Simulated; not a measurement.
Relaxing SrB3

The calculation used DFT PBE, scalar-relativistic, plane waves, PAW. Cutoff 420 eV, Γ-centred k mesh, Gaussian smearing, no spin polarisation in the final step.

The start puts SrB3 on the TiAl3 (D0_22) structure type (I4/mmm, No. 139), with Sr in place of Ti, B in place of Al, at a guessed volume.

```
CELL_PARAMETERS angstrom
-1.80139 1.80139 4.02389
1.80139 -1.80139 4.02389
1.80139 1.80139 -4.02389
ATOMIC_POSITIONS crystal
Sr 0.00000 0.00000 0.00000
B 0.50000 0.50000 0.00000
B 0.25000 0.75000 0.50000
B 0.75000 0.25000 0.50000
```

Steps on the 6×6×6 mesh (4 atoms). 10 of 11 steps are shown, and the free energy counts from the last. Trial steps that were taken back and renewals of the plane-wave basis can be among the rows.

```tsv
step	ΔF (meV/atom)	V (Å³/atom)	P (GPa)
1	283.1	13.06	10.32
2	184.3	14.14	1.88
3	130.0	14.29	-0.33
4	82.5	14.05	-0.66
5	46.1	13.70	-0.09
6	21.2	13.34	-0.13
7	6.7	12.91	0.69
9	0.3	13.05	0.32
10	0.0	13.10	0.02
11	0.0	13.10	0.03
```

The cell was then made exact in the group found at 0.06 Å. A final relaxation ran on a 14×14×14 mesh. The relaxed crystal, Fm-3m (No. 225):

Space group Fm-3m (No. 225). a = 5.952 Å, b = 5.952 Å, c = 5.952 Å, α = 90.00°, β = 90.00°, γ = 90.00°
| atom | site | symmetry | x | y | z |
| --- | --- | --- | --- | --- | --- |
| Sr | 4a | m-3m | 0.0000 | 0.0000 | 0.0000 |
| B | 4b | m-3m | 0.5000 | 0.0000 | 0.0000 |
| B | 8c | -43m | 0.2500 | 0.2500 | 0.7500 |

| Property | Result |
| --- | --- |
| Volume per atom | 13.18 Å³ |
| Density | 3.78 g/cm³ |
| Energy over the elements | 1.81 eV/atom |
| Gap on the 14×14×14 mesh | 0 eV (a metal) |

The zero of energy is the elements' standard structures at the same level; no fitted shifts are applied.

The final run used a 14×14×14 mesh on its 4-atom cell and 0.10 eV smearing. The k mesh leaves about 4 meV/atom of noise in metals.

A structure relaxed within its symmetry needn't be a true minimum.

Cost: 3 runs of about 0.66 core-minutes in all, on Arm Neoverse V1 (shared hosts).